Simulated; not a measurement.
The same calculation of C4H4FN, SMILES F/C=C/C1=NC1 as a Python script and as an input file (Python API).

Script `c4h4fn.py`:
```python
import itertools

import dft as az
from ase.data import atomic_numbers, covalent_radii
import numpy as np
from rdkit import Chem
from rdkit.Chem import AllChem

BASIS_SET = 'def2-SVP'
FUNCTIONAL = 'hf'


def main() -> None:
    rd = Chem.AddHs(Chem.MolFromSmiles('F/C=C/C1=NC1'))
    AllChem.EmbedMolecule(rd, randomSeed=479)
    AllChem.UFFOptimizeMolecule(rd)
    mol = az.Crystal.molecule()
    for atom, xyz in zip(rd.GetAtoms(), rd.GetConformer().GetPositions()):
        mol = mol.atom(atom.GetSymbol(), xyz.round(5).tolist())

    setup = (
        mol.calculation()
        .basis(gaussian=BASIS_SET)
        .functional(FUNCTIONAL)
    )
    symbols = [site.symbol for site in mol.cartesian_sites]
    start = np.array([site.position_ang for site in mol.cartesian_sites], dtype=float)
    r = setup.relax(force_tolerance=0.02).run(threads=1, backend='cpu').report
    end = np.array(r['positions_ang'])

    for key in ('converged', 'free_energy_ev', 'reference_energy_ev', 'n_frozen', 'n_occupied', 'n_virtual'):
        print(f'{key:22s} {r[key]}')

    radius = [covalent_radii[atomic_numbers[s]] for s in symbols]
    span = lambda where, i, j: np.linalg.norm(where[i] - where[j])
    bonded = [(i, j) for i, j in itertools.combinations(range(len(symbols)), 2) if min(span(start, i, j), span(end, i, j)) < 1.2 * (radius[i] + radius[j])]
    print('pair        before    after (A)')
    for i, j in bonded:
        print(f'{symbols[i]}{i}-{symbols[j]}{j}'.ljust(10), f'{span(start, i, j):8.4f} {span(end, i, j):8.4f}')
    for first, second in list(itertools.combinations(bonded, 2)):
        shared = set(first) & set(second)
        if shared and symbols[(j := shared.pop())] != 'H':
            i, k = sorted((set(first) | set(second)) - {j})
            u, v = end[i] - end[j], end[k] - end[j]
            angle = np.degrees(np.arccos(np.clip(u @ v / np.linalg.norm(u) / np.linalg.norm(v), -1, 1)))
            print(f'final angle {symbols[i]}{i}-{symbols[j]}{j}-{symbols[k]}{k}: {angle:.2f} deg')


if __name__ == '__main__':
    main()
```

`python c4h4fn.py` gives:
```text
converged              True
free_energy_ev         -8363.320894625414
reference_energy_ev    -8363.320894625414
n_frozen               0
n_occupied             [22, 22]
n_virtual              [82, 82]
pair        before    after (A)
F0-C1        1.3555   1.3072
C1-C2        1.3288   1.3205
C1-H6        1.0834   1.0812
C2-C3        1.4619   1.4483
C2-H7        1.0822   1.0820
C3-N4        1.4120   1.2303
C3-C5        1.3574   1.4413
N4-C5        1.3612   1.4904
C5-H8        1.1094   1.0874
C5-H9        1.1094   1.0874
final angle F0-C1-C2: 122.23 deg
final angle F0-C1-H6: 113.18 deg
final angle C2-C1-H6: 124.58 deg
final angle C1-C2-C3: 120.16 deg
final angle C1-C2-H7: 121.13 deg
final angle C3-C2-H7: 118.71 deg
final angle C2-C3-N4: 141.59 deg
final angle C2-C3-C5: 151.13 deg
final angle N4-C3-C5: 67.28 deg
final angle C3-N4-C5: 63.13 deg
final angle C3-C5-N4: 49.59 deg
final angle C3-C5-H8: 120.98 deg
final angle C3-C5-H9: 120.98 deg
final angle N4-C5-H8: 117.22 deg
final angle N4-C5-H9: 117.22 deg
final angle H8-C5-H9: 114.67 deg
```

`input.yaml`:
```yaml
crystal:
  periodic: [false, false, false]
  atoms:
    - { symbol: F, position_ang: [2.52357, 1.05929, -1.2595] }
    - { symbol: C, position_ang: [1.29515, 0.83849, -0.73062] }
    - { symbol: C, position_ang: [0.97765, -0.36537, -0.26638] }
    - { symbol: C, position_ang: [-0.34143, -0.62473, 0.3079] }
    - { symbol: "N", position_ang: [-1.26478, -1.50708, 0.91007] }
    - { symbol: C, position_ang: [-1.58422, -0.20772, 0.66008] }
    - { symbol: H, position_ang: [0.5829, 1.65395, -0.69342] }
    - { symbol: H, position_ang: [1.69999, -1.17006, -0.31048] }
    - { symbol: H, position_ang: [-1.60815, 0.41489, 1.57793] }
    - { symbol: H, position_ang: [-2.28068, -0.09166, -0.19557] }
basis:
  gaussian:
    orbitals: def2-SVP
hamiltonian:
  xc: hf
relax:
  f_tol: 0.02
```

Total energies depend on the basis set; only differences at equal settings carry meaning. The end point is the stationary point reached from this start; no frequency run checks that it is a minimum, and the basis set is modest. The whole script took 22 s on 1 thread of Arm Neoverse V1 (shared host), peak memory 0.33 GiB.
